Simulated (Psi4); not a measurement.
**MP2/def2-SVP run of C4H6O2 (2,3-butanedione)**

Aim: the vertical ionisation energy of C4H6O2 (2,3-butanedione) at MP2/def2-SVP, from 2 runs. Input form: a Python script.

The results are computed with Psi4 1.11.

### 1 Starting point

C4H6O2: 12 atoms, total charge 0, spin state singlet. SMILES: `CC(=O)C(C)=O`. The coordinates come from a PBE0-D4/def2-TZVP relaxation. This is one conformer, not always the lowest.

Bond lengths: C1–C2 1.494 Å, C2–O3 1.205 Å, C2–C4 1.543 Å, C4–C5 1.494 Å, C4–O6 1.205 Å, C1–H7 1.088 Å, C1–H8 1.093 Å, C1–H9 1.093 Å, C5–H10 1.093 Å, C5–H11 1.088 Å, C5–H12 1.093 Å. Some angles: C1–C2–O3 124.4°, C1–C2–C4 116.3°, O3–C2–C4 119.3°, C2–C4–C5 116.3°, C2–C4–O6 119.3°, C5–C4–O6 124.4°, C2–C1–H7 109.8°, C2–C1–H8 109.9°, C2–C1–H9 109.9°, C4–C5–H10 109.9°.

### 2 The energy at MP2/def2-SVP

The input, job.py:

```python
import psi4

psi4.set_memory('1600 MB')
psi4.set_num_threads(1)
psi4.set_output_file('run.log', False)

m = psi4.geometry("""
0 1
C     -0.688340    -0.892650     1.604850
C      0.237920    -0.552130     0.483780
O      1.305870    -1.077900     0.298790
C     -0.237600     0.552640    -0.483350
C      0.688160     0.892370    -1.605080
O     -1.305030     1.079210    -0.297700
H     -0.252440    -1.678910     2.217350
H     -1.655630    -1.207040     1.205320
H     -0.887480    -0.001920     2.205750
H      1.655960     1.206070    -1.206270
H      0.252400     1.678870    -2.217390
H      0.886210     0.001410    -2.206020
symmetry c1
""")

psi4.set_options({
    'basis': 'def2-SVP',
    'reference': 'rhf',
    'puream': True,
    'e_convergence': 1e-09,
    'd_convergence': 1e-08,
    'scf_type': 'pk',
    'num_frozen_docc': 6,
    'mp2_type': 'conv',
})

e = psi4.energy("mp2")
print(f'total energy {e:.8f} hartree = {e * 27.211386:.5f} eV')
```

Command:

```
python job.py
```

run.log:

```text
h
    h
    h

    -----------------------------------------------------------------------

    Memory:     1.5 GiB
    Threads:    1
                ecpint, einsums, f̶o̶r̶t̶e̶, gauxc, gcp, g̶d̶m̶a̶, geometric, g̶p̶u̶_̶d̶f̶c̶c̶,
                i̶n̶t̶e̶g̶r̶a̶t̶o̶r̶x̶x̶, i̶p̶i̶, libefp, m̶d̶i̶, m̶p̶2̶d̶, m̶r̶c̶c̶, ooo,
                o̶p̶e̶n̶f̶e̶r̶m̶i̶o̶n̶p̶s̶i̶4̶, pcmsolver, p̶s̶i̶4̶f̶o̶c̶k̶c̶i̶, p̶s̶i̶x̶a̶s̶,
                p̶y̶e̶i̶n̶s̶u̶m̶s̶, r̶e̶s̶p̶, s̶i̶m̶i̶n̶t̶, s̶n̶s̶m̶p̶2̶,
                v̶2̶r̶d̶m̶_̶c̶a̶s̶s̶c̶f̶

   => Loading Basis Set <=

    Name: DEF2-SVP
    Role: ORBITAL
    Keyword: BASIS

         ---------------------------------------------------------
                                   SCF
                              RHF Reference
                        1 Threads,   1525 MiB Core
         ---------------------------------------------------------

  ==> Geometry <==

    Molecular point group: c1
    Full point group: C1

    Geometry (in Angstrom), charge = 0, multiplicity = 1:

       Center              X                  Y                   Z               Mass
    ------------   -----------------  -----------------  -----------------  -----------------
         C           -0.688504209537    -0.892907813510     1.604634224869    12.000000000000
         C            0.237755790463    -0.552387813510     0.483564224869    12.000000000000
         O            1.305705790463    -1.078157813510     0.298574224869    15.994914619570
         C           -0.237764209537     0.552382186490    -0.483565775131    12.000000000000
         C            0.687995790463     0.892112186490    -1.605295775131    12.000000000000
         O           -1.305194209537     1.078952186490    -0.297915775131    15.994914619570
         H           -0.252604209537    -1.679167813510     2.217134224869     1.007825032230
         H           -1.655794209537    -1.207297813510     1.205104224869     1.007825032230
         H           -0.887644209537    -0.002177813510     2.205534224869     1.007825032230
         H            1.655795790463     1.205812186490    -1.206485775131     1.007825032230
         H            0.252235790463     1.678612186490    -2.217605775131     1.007825032230
         H            0.886045790463     0.001152186490    -2.206235775131     1.007825032230

  Running in c1 symmetry.

  Rotational constants: A =      0.17827  B =      0.11376  C =      0.07125 [cm^-1]
  Rotational constants: A =   5344.52012  B =   3410.40422  C =   2135.88386 [MHz]
  Nuclear repulsion =  227.181916327238895

  Charge       = 0
  Multiplicity = 1
  Electrons    = 46
  Nalpha       = 23
  Nbeta        = 23

  ==> Algorithm <==

  SCF Algorithm Type is PK.
  DIIS enabled.
  MOM disabled.
  Fractional occupation disabled.
  Guess Type is SAD.
  Energy threshold   = 1.00e-09
  Density threshold  = 1.00e-08
  Integral threshold = 1.00e-12

  ==> Primary Basis <==

  Basis Set: DEF2-SVP
    Blend: DEF2-SVP
    Number of shells: 54
    Number of basis functions: 114
    Number of Cartesian functions: 120
    Spherical Harmonics?: true
    Max angular momentum: 2

  ==> Integral Setup <==

  Using in-core PK algorithm.
   Calculation information:
      Number of atoms:                  12
      Number of AO shells:              54
      Number of primitives:            102
      Number of atomic orbitals:       120
      Number of basis functions:       114

      Integral cutoff                 1.00e-12
      Number of threads:                 1

  Performing in-core PK
  Using 42974580 doubles for integral storage.
  We computed 993564 shell quartets total.
  Whereas there are 1103355 unique shell quartets.

  ==> DiskJK: Disk-Based J/K Matrices <==

    J tasked:                  Yes
    K tasked:                  Yes
    wK tasked:                  No
    Memory [MiB]:             1144
    Schwarz Cutoff:          1E-12

  Minimum eigenvalue in the overlap matrix is 2.3025593266E-03.
  Reciprocal condition number of the overlap matrix is 4.0894280212E-04.
    Using symmetric orthogonalization.

  ==> Pre-Iterations <==

  SCF Guess: Superposition of Atomic Densities via on-the-fly atomic UHF (no occupation information).

   -------------------------
    Irrep   Nso     Nmo
   -------------------------
     A        114     114
   -------------------------
    Total     114     114
   -------------------------

  ==> Iterations <==

                        Total Energy        Delta E     RMS |[F,P]|

   @RHF iter SAD:  -303.40369424424421   -3.03404e+02   0.00000e+00
   @RHF iter   1:  -304.26469896301995   -8.61005e-01   5.32524e-03 ADIIS/DIIS
   @RHF iter   2:  -304.38739836368768   -1.22699e-01   3.72125e-03 ADIIS/DIIS
   @RHF iter   3:  -304.45161086365874   -6.42125e-02   6.53045e-04 ADIIS/DIIS
   @RHF iter   4:  -304.45566505756142   -4.05419e-03   2.27638e-04 ADIIS/DIIS
   @RHF iter   5:  -304.45627189542864   -6.06838e-04   5.70106e-05 DIIS
   @RHF iter   6:  -304.45633025007112   -5.83546e-05   2.17092e-05 DIIS
   @RHF iter   7:  -304.45633720923337   -6.95916e-06   8.45776e-06 DIIS
   @RHF iter   8:  -304.45633827847496   -1.06924e-06   1.95604e-06 DIIS
   @RHF iter   9:  -304.45633834318028   -6.47053e-08   2.93976e-07 DIIS
   @RHF iter  10:  -304.45633834456902   -1.38874e-09   4.81283e-08 DIIS
   @RHF iter  11:  -304.45633834460102   -3.20028e-11   9.97971e-09 DIIS
  Energy and wave function converged.

  ==> Post-Iterations <==

    Orbital Energies [Eh]
    ---------------------

    Doubly Occupied:

       1A    -20.575005     2A    -20.574999     3A    -11.350441
       4A    -11.349946     5A    -11.246306     6A    -11.246299
       7A     -1.415192     8A     -1.395857     9A     -1.028605
      10A     -1.015812    11A     -0.864524    12A     -0.721936
      13A     -0.700834    14A     -0.667992    15A     -0.636664
      16A     -0.618946    17A     -0.593581    18A     -0.588057
      19A     -0.553197    20A     -0.522419    21A     -0.510083
      22A     -0.508585    23A     -0.410428

    Virtual:

      24A      0.072497    25A      0.180830    26A      0.199665
      27A      0.213262    28A      0.247204    29A      0.248374
      30A      0.251722    31A      0.298319    32A      0.368969
      33A      0.390076    34A      0.390284    35A      0.434682
      36A      0.498796    37A      0.628795    38A      0.639869
      39A      0.641935    40A      0.664857    41A      0.682671
      42A      0.701118    43A      0.719152    44A      0.821723
      45A      0.827239    46A      0.833319    47A      0.863751
      48A      0.867341    49A      0.894365    50A      0.903261
      51A      0.914488    52A      0.923902    53A      0.931085
      54A      0.954668    55A      0.957126    56A      1.034423
      57A      1.117106    58A      1.119318    59A      1.283130
      60A      1.288951    61A      1.317382    62A      1.317686
      63A      1.397025    64A      1.446376    65A      1.469163
      66A      1.511352    67A      1.605838    68A      1.651527
      69A      1.693928    70A      1.782205    71A      1.782264
      72A      1.794086    73A      1.830262    74A      1.908736
      75A      1.925991    76A      1.935786    77A      1.995807
      78A      2.014940    79A      2.063914    80A      2.072752
      81A      2.101172    82A      2.102597    83A      2.185472
      84A      2.205255    85A      2.209702    86A      2.269537
      87A      2.337617    88A      2.380226    89A      2.463910
      90A      2.571692    91A      2.641227    92A      2.662303
      93A      2.723379    94A      2.723430    95A      2.762809
      96A      2.777264    97A      2.931713    98A      2.952444
      99A      3.010727   100A      3.052929   101A      3.060670
     102A      3.062060   103A      3.134773   104A      3.134879
     105A      3.273241   106A      3.280357   107A      3.301112
     108A      3.344841   109A      3.517064   110A      3.546751
     111A      3.765334   112A      3.766854   113A      4.034464
     114A      4.041225

    Final Occupation by Irrep:
              A
    DOCC [    23 ]
    NA   [    23 ]
    NB   [    23 ]

  @RHF Final Energy:  -304.45633834460102

   => Energetics <=

    Nuclear Repulsion Energy =            227.1819163272388948
    One-Electron Energy =                -865.0850944462299594
    Two-Electron Energy =                 333.4468397743900141
    Total Energy =                       -304.4563383446010221

Computation Completed

Properties will be evaluated at   0.000000,   0.000000,   0.000000 [a0]

Properties computed using the SCF density matrix

 Multipole Moments:

 ------------------------------------------------------------------------------------
     Multipole            Electronic (a.u.)      Nuclear  (a.u.)        Total (a.u.)
 ------------------------------------------------------------------------------------

 L = 1.  Multiply by 2.5417464519 to convert [e a0] to [Debye]
 Dipole X            :          0.0013326           -0.0018399           -0.0005073
 Dipole Y            :          0.0021081           -0.0028713           -0.0007632
 Dipole Z            :          0.0017675           -0.0023917           -0.0006242
 Magnitude           :                                                    0.0011088

 ------------------------------------------------------------------------------------

	total time  =          3 seconds =       0.05 minutes
 MINTS: Wrapper to libmints.

   Calculation information:
      Number of threads:                 1
      Number of atoms:                  12
      Number of AO shells:              54
      Number of SO shells:              54
      Number of primitives:            102
      Number of atomic orbitals:       120
      Number of basis functions:       114

      Number of irreps:                  1
      Integral cutoff                 1.00e-12
      Number of functions per irrep: [ 114 ]

 OEINTS: Overlap, kinetic, potential, dipole, and quadrupole integrals
         stored in file 35.

      Computing two-electron integrals...done
      Computed 18816812 non-zero two-electron integrals.
        Stored in file 33.

  Module OCC Options:
  ----------------------------------------------------------------------------
  ACTIVE                        => (empty)
  BASIS_RELATIVISTIC            => (empty)
  BENCH                         => (empty)
  CACHELEVEL                    => (empty)
  CCL_ENERGY                    => (empty)
  CC_MAXITER                    => (empty)
  CC_TYPE                       => (empty)
  CEPA_OS_SCALE                 => (empty)
  CEPA_SOS_SCALE                => (empty)
  CEPA_SS_SCALE                 => (empty)
  CEPA_TYPE                     => (empty)
  CI_TYPE                       => (empty)
  CUBEPROP_BASIS_FUNCTIONS      => (empty)
  CUBEPROP_FILEPATH             => (empty)
  CUBEPROP_ISOCONTOUR_THRESHOLD => (empty)
  CUBEPROP_ORBITALS             => (empty)
  CUBEPROP_TASKS                => (empty)
  CUBIC_BASIS_TOLERANCE         => (empty)
  CUBIC_BLOCK_MAX_POINTS        => (empty)
  CUBIC_GRID_OVERAGE            => (empty)
  CUBIC_GRID_SPACING            => (empty)
  CUTOFF                        => (empty)
  DDX                           => (empty)
  DEBUG                         => (empty)
  DERTYPE                       => (empty)
  DF_BASIS_CC                   => (empty)
  DIE_IF_NOT_CONVERGED          => (empty)
  DIIS_MAX_VECS                 => (empty)
  DIIS_MIN_VECS                 => (empty)
  DKH_ORDER                     => (empty)
  DOCC                          => (empty)
  DO_DIIS                       => (empty)
  DO_LEVEL_SHIFT                => (empty)
  DO_SCS                        => (empty)
  DO_SOS                        => (empty)
  E3_SCALE                      => (empty)
  EA_POLES                      => (empty)
  EKT_EA                        => (empty)
  EKT_IP                        => (empty)
  EP_EA_POLES                   => (empty)
  EP_IP_POLES                   => (empty)
  EP_MAXITER                    => (empty)
  EXTERNAL_POTENTIAL_SYMMETRY   => (empty)
  E_CONVERGENCE                 => 1e-09           !
  FREEZE_CORE                   => (empty)
  FREEZE_CORE_POLICY            => (empty)
  FROZEN_DOCC                   => (empty)
  FROZEN_UOCC                   => (empty)
  INTEGRAL_PACKAGE              => (empty)
  IP_POLES                      => (empty)
  LEVEL_SHIFT                   => (empty)
  LITERAL_CFOUR                 => (empty)
  LS_THC_BASIS_TOLERANCE        => (empty)
  LS_THC_DF                     => (empty)
  LS_THC_PRUNING_SCHEME         => (empty)
  LS_THC_RADIAL_POINTS          => (empty)
  LS_THC_SPHERICAL_POINTS       => (empty)
  LS_THC_S_EPSILON              => (empty)
  LS_THC_WEIGHTS_TOLERANCE      => (empty)
  MAT_NUM_COLUMN_PRINT          => (empty)
  MAX_MOGRAD_CONVERGENCE        => (empty)
  MAX_RADIAL_MOMENT             => (empty)
  MBIS_D_CONVERGENCE            => (empty)
  MBIS_MAXITER                  => (empty)
  MBIS_PRUNING_SCHEME           => (empty)
  MBIS_RADIAL_POINTS            => (empty)
  MBIS_SPHERICAL_POINTS         => (empty)
  MOGRAD_DAMPING                => (empty)
  MOLDEN_WITH_VIRTUAL           => (empty)
  MO_MAXITER                    => (empty)
  MO_READ                       => (empty)
  MO_STEP_MAX                   => (empty)
  MO_WRITE                      => (empty)
  MP2_OS_SCALE                  => (empty)
  MP2_SOS_SCALE                 => (empty)
  MP2_SOS_SCALE2                => (empty)
  MP2_SS_SCALE                  => (empty)
  MP2_TYPE                      => CONV            !
  MP_TYPE                       => (empty)
  NAT_ORBS                      => (empty)
  NUM_FROZEN_DOCC               => 6               !
  NUM_FROZEN_UOCC               => (empty)
  NUM_GPUS                      => (empty)
  OCC_ORBS_PRINT                => (empty)
  OEPROP                        => (empty)
  OPT_METHOD                    => (empty)
  ORBITAL_OPTIMIZER_PACKAGE     => (empty)
  ORB_OPT                       => FALSE           !
  ORB_RESP_SOLVER               => (empty)
  ORTH_TYPE                     => (empty)
  OS_SCALE                      => (empty)
  PARENT_SYMMETRY               => (empty)
  PCG_BETA_TYPE                 => (empty)
  PCG_CONVERGENCE               => (empty)
  PCG_MAXITER                   => (empty)
  PCM                           => (empty)
  PE                            => (empty)
  PRINT                         => (empty)
  PRINT_NOONS                   => (empty)
  PROPERTIES                    => (empty)
  PROPERTIES_ORIGIN             => (empty)
  PUREAM                        => TRUE            !
  QC_MODULE                     => (empty)
  RAS1                          => (empty)
  RAS2                          => (empty)
  RAS3                          => (empty)
  RAS4                          => (empty)
  RELATIVISTIC                  => (empty)
  RELAXED                       => (empty)
  REMP_A                        => (empty)
  RESTRICTED_DOCC               => (empty)
  RESTRICTED_UOCC               => (empty)
  RMS_MOGRAD_CONVERGENCE        => (empty)
  R_CONVERGENCE                 => (empty)
  SCF_TYPE                      => PK              !
  SCREENING                     => (empty)
  SCS_TYPE                      => (empty)
  SOCC                          => (empty)
  SOS_TYPE                      => (empty)
  SPIN_SCALE_TYPE               => NONE            !
  SS_SCALE                      => (empty)
  SYMMETRIZE                    => (empty)
  TPDM_ABCD_TYPE                => (empty)
  WFN                           => (empty)
  WFN_TYPE                      => OMP2            !
  WRITER_FILE_LABEL             => (empty)
  ZORA_BASIS_TOLERANCE          => (empty)
  ZORA_NR_DEBUG                 => (empty)
  ZORA_PRUNING_SCHEME           => (empty)
  ZORA_RADIAL_POINTS            => (empty)
  ZORA_SPHERICAL_POINTS         => (empty)

 ==============================================================================
 ==============================================================================
 ==============================================================================

                             MP2

 ==============================================================================
 ==============================================================================
 ==============================================================================

	MO spaces per irreps...

	IRREP   FC    OCC   VIR  FV
	==============================
	   A     6    17    91    0
	==============================

	Memory is   1600 MB
	Cost of iabc is    128 MB
	Cost of abcd is    520 MB
	Switching to the incore algorithm for iabc..
	Switching to the incore algorithm for abcd..

	Computing MP2 energy using SCF MOs (Canonical MP2)...
	==============================================================================
	Nuclear Repulsion Energy (a.u.)    :   227.18191632723889
	SCF Energy (a.u.)                  :  -304.45633834460102
	REF Energy (a.u.)                  :  -304.45633834460102
	Alpha-Alpha Contribution (a.u.)    :    -0.11341029956699
	Alpha-Beta Contribution (a.u.)     :    -0.67013829533957
	Beta-Beta Contribution (a.u.)      :    -0.11341029956699
	Scaled_SS Correlation Energy (a.u.):    -0.07560686637799
	Scaled_OS Correlation Energy (a.u.):    -0.80416595440748
	SCS-MP2 Total Energy (a.u.)        :  -305.33611116538646
	SOS-MP2 Total Energy (a.u.)        :  -305.26050429900852
	SCSN-MP2 Total Energy (a.u.)       :  -304.85554259907678
	SCS-MP2-VDW Total Energy (a.u.)    :  -305.42752566220270
	SOS-PI-MP2 Total Energy (a.u.)     :  -305.39453195807641
	MP2 Correlation Energy (a.u.)      :    -0.89695889447355
	MP2 Total Energy (a.u.)            :  -305.35329723907455
	==============================================================================

	total time  =          2 seconds =       0.03 minutes
```

The script printed:

```text
total energy -305.35329724 hartree = -8309.08644 eV
```

It took 8.1 s on 1 thread of Intel Xeon 6975P-C (Granite Rapids), shared host; peak memory 0.89 GiB.

[end of part 1 of 2]
